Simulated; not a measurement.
Volume per atom (Å³/atom) of solids drawn from the class of elemental solids other than molecular ones, at two levels: PBE (PAW), and PBEsol (PAW).

```
solid               PBE  PBEsol  shift (%)
----------------  -----  ------  ---------
hcp Zn            15.24   14.22       -6.7
hcp Ti            17.39   16.73       -3.8
hcp Be             7.91    7.84       -0.9
hcp Os            14.28   13.89       -2.7
hcp Ru            13.77   13.32       -3.3
hcp Tl            31.43   28.61       -9.0
hcp Cd            22.89   21.02       -8.2
hcp Y             32.88   31.33       -4.7
white tin (β-Sn)  28.41   26.88       -5.4
hcp Tc            14.44   14.00       -3.0
```

The shifts run from -9.0 % to -0.9 %, with a median of -4.3 %.

Over all 10 rows PBEsol is the larger in 0.

The program's runs of these crystals have no spin polarisation.

Spin–orbit coupling is left out, also for the solids with elements from indium on (hcp Os, hcp Tl, white tin (β-Sn)); its size isn't shown.

Caveats: PBE's cell of hcp Tl is over a tenth larger than the published one, though the structure is still hcp: PBE overestimates this metal's volume. The program's density-functional and Hartree–Fock values are scalar-relativistic unless marked +SOC, with PAW data made under PBE.
